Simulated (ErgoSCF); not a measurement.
# One shape, several levels: B2H4 (SMILES BB)

Aim: a comparison of 6 runs (HF/STO-3G, HF/3-21G, HF/def2-SVP, B3LYP/6-31G*, PBE0/6-31G*, PBE0/def2-SVP) of B2H4. 

The results are computed with ErgoSCF 3.8.

## Step 1: The system as given

The species is B2H4 (6 atoms), meant as a singlet with charge 0. As SMILES, `BB`. Geometry: relaxed at GFN2-xTB. This is one conformer, not always the lowest.

Bond lengths: B1–B2 1.615 Å, B1–H3 1.174 Å, B1–H4 1.174 Å, B2–H5 1.174 Å, B2–H6 1.175 Å. Angles: B1–B2–H5 122.9°, B1–B2–H6 122.8°, B2–B1–H3 122.9°, B2–B1–H4 122.8°, H5–B2–H6 114.3°, H3–B1–H4 114.2°.

## Step 2: A single-point energy at HF/STO-3G (run 1)

Contents of input.ego:

```
# B2H4
set_nthreads("env")
molecule_inline
B     -0.43567636    -1.45380410    -0.15223634
B      0.43191580     1.45561824     0.15066786
H     -2.25482121    -2.27757351     0.81481211
H      0.70488674    -2.93100301    -1.35208014
H     -0.22754192     3.06010910    -1.23346204
H      1.78123695     2.14665329     1.77231744
EOF
tmpdir = "."
scf.use_diagonalization = 1
scf.max_number_of_iterations = 120
scf.output_mulliken_pop = 1
basis = "STO-3G"
run "HF"
```

The basis set STO-3G is read from a file made from the Basis Set Exchange's data (not shown).

Started as:

```bash
ergo < input.ego
```

Log:

```text
[...]
INSC SCF_general constructor, number of basis functions: 14
[...]
INSC Energy   1 =        -35.37163281833
[...]
INDE E_LUMO =          0.24519107002
[...]
INSC Energy   9 =        -51.00949519694  ( diff     -0.000000000002444 )
[...]
RESC CONVERGED after   9 iterations.
RESC FINAL ENERGY:        -51.00949519694
[...]
INSC SCF: dipole_moment_x [atomic units] =      -0.00151236
INSC SCF: dipole_moment_y [atomic units] =       0.00077093
INSC SCF: dipole_moment_z [atomic units] =      -0.00081789
[...]
```

Wall time 0.68 s (1 thread of Arm Neoverse V1, shared host); peak memory 0.26 GiB.

## Step 3: The energy at HF/3-21G (run 2)

Contents of molecule.xyz:

```xyz
6

B     -0.230550    -0.769320    -0.080560
B      0.228560     0.770280     0.079730
H     -1.193200    -1.205240     0.431180
H      0.373010    -1.551020    -0.715490
H     -0.120410     1.619340    -0.652720
H      0.942590     1.135960     0.937870
```

Contents of ergo.in:

```
set_nthreads(1)
molecule "molecule.xyz"
scf.max_number_of_iterations = 120
scf.output_mulliken_pop = 1
basis = "3-21G"
tmpdir = "."
scf.use_diagonalization = 1
run "HF"
```

The basis set 3-21G is read from a file made from the Basis Set Exchange's data (not shown).

Started as:

```bash
ergo ergo.in
```

Log:

```text
[...]
INSC SCF_general constructor, number of basis functions: 26
[...]
INSC Energy   1 =        -25.52604277043
[...]
INDE E_LUMO =          0.08723428646
[...]
INSC Energy  10 =        -51.33796606374  ( diff     -0.000000000001791 )
[...]
RESC CONVERGED after  10 iterations.
RESC FINAL ENERGY:        -51.33796606374
[...]
INSC SCF: dipole_moment_x [atomic units] =      -0.00130563
INSC SCF: dipole_moment_y [atomic units] =       0.00035169
INSC SCF: dipole_moment_z [atomic units] =      -0.00078756
[...]
```

It took 0.77 s on 1 thread of Arm Neoverse V1, shared host; peak memory 0.26 GiB.

Runs 3 to 5 aren't shown in full; the table further down has their settings and results.

## Step 4: The energy at PBE0/def2-SVP (run 6)

Contents of ergo.in:

```
# B2H4
set_nthreads("env")
molecule_inline Angstrom
B     -0.230550    -0.769320    -0.080560
B      0.228560     0.770280     0.079730
H     -1.193200    -1.205240     0.431180
H      0.373010    -1.551020    -0.715490
H     -0.120410     1.619340    -0.652720
H      0.942590     1.135960     0.937870
EOF
scf.max_number_of_iterations = 120
scf.output_mulliken_pop = 1
XC.sparse_mode = 0
XC.radint = 1e-11
tmpdir = "."
basis = "def2-SVP"
scf.use_diagonalization = 1
XC.angint = 41
charge = 0
run "PBE0"
```

The basis set def2-SVP is read from a file made from the Basis Set Exchange's data (not shown).

Started as:

```bash
ergo ergo.in
```

Log:

```text
[...]
INDF Weighted mixed functional:
[...]
INSC Energy   1 =        -14.15103225989
[...]
INDE E_LUMO =         -0.05662517576
[...]
INSC Energy  10 =        -51.90243384448  ( diff     -0.000000000075545 )
[...]
RESC CONVERGED after  10 iterations.
RESC FINAL ENERGY:        -51.90243384448
[...]
INSC SCF: dipole_moment_x [atomic units] =      -0.00091058
INSC SCF: dipole_moment_y [atomic units] =       0.00012406
INSC SCF: dipole_moment_z [atomic units] =      -0.00060884
[...]
```

Wall time 4.8 s (1 thread of Arm Neoverse V1, shared host); peak memory 0.26 GiB.

## Step 5: All runs side by side

| run | level | integration grid | radint | angular grid order | energy (Eh) | dipole moment (D) | wall time |
| --- | --- | --- | --- | --- | --- | --- | --- |
| 1 | HF/STO-3G | – | – | – | -51.009495 | 0.00 | 0.68 s |
| 2 | HF/3-21G | – | – | – | -51.337966 | 0.00 | 0.77 s |
| 3 | HF/def2-SVP | – | – | – | -51.592345 | 0.00 | 3.6 s |
| 4 | B3LYP/6-31G* (spherical functions) | Turbo | 1e-11 | 41 | -52.041743 | 0.00 | 3.3 s |
| 5 | PBE0/6-31G* (spherical functions) | Turbo | 1e-11 | 41 | -51.942534 | 0.00 | 3.3 s |
| 6 | PBE0/def2-SVP | Turbo | 1e-11 | 41 | -51.902434 | 0.00 | 4.8 s |

## Step 6: What came out

| quantity | value |
| --- | --- |
| run 6: total energy | -51.90243 Eh |
| run 6: dipole moment | 0.00 D |

In words: Totals of different functionals can't be ranked against each other. In run 1 the basis is minimal, so dipoles, gaps and forces are rough. All runs together took 17 s, the longest 4.8 s.
